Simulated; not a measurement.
Two isomers of C2H2OS2: A = `O=CSC=S`, B = `S=COC=S`.

Isolated molecules relaxed with PBE0-D4/def2-TZVP; ΔE leaves out vibrations. CCSD(T)/CBS is the MP2 limit (def2-TZVPP, def2-QZVPP) plus CCSD(T) − MP2 in def2-TZVPP, frozen cores. Functionals use def2-TZVPP. B3LYP here is the variant with VWN-RPA as its local correlation; programs differ in this. One conformer a species, not always the lowest.

Which is lower in electronic energy at CCSD(T)/CBS, and by how much? (An estimate is asked.)

The program gave: A, by 55.2 kJ/mol.

Give E(B) − E(A) in kJ/mol with r2SCAN-D4, B3LYP-D4, B3LYP, CCSD(T)/def2-TZVPP, MP2/def2-TZVPP, LDA (SPW92), PBE0-D4. (Best estimate.)

The calculation gave: r2SCAN-D4 60.9, B3LYP-D4 57.8, B3LYP 54.4, CCSD(T)/def2-TZVPP 51.2, MP2/def2-TZVPP 53.3, LDA (SPW92) 48.5, PBE0-D4 59.1. None reverses the order clearly.

Does the order hold for the free energy at 298.15 K (harmonic terms from PBE0-D4)? (Best estimate.)

The program gave: Yes: G(B) − G(A) = +60.8 kJ/mol, for one conformer each.

Largest T1 diagnostic: 0.019.

The D4 term adds +3.4 kJ/mol with B3LYP and +1.5 kJ/mol with PBE0; it sums over pairs of atoms, weighted by their polarisabilities, and B3LYP, whose exchange is more repulsive, gets the larger term. Leaving LDA and LC-ωPBE aside and taking each functional with its dispersion term where it has one, the values, not all of them listed here, spread over 16.4 kJ/mol, from CAM-B3LYP-D4 to revPBE-D4. LDA lies −11.8 kJ/mol from PBE without D4.

Wall-clock times of runs on species here (7 atoms): revPBE-D4/def2-TZVPP single point (2 runs), 2.4 to 2.5 s each; PBE0-D4/def2-TZVPP single point (2 runs), 3.6 to 3.8 s each; MP2/def2-QZVPP single point (2 runs), 22 s each; PBE0-D4/def2-TZVP vibrational analysis (2 runs), 2.1 to 2.4 min each. They ran on 2 threads of AMD EPYC 7B13 or Arm Neoverse V2. The hosts were shared, so the times are rough. The program was a development build.
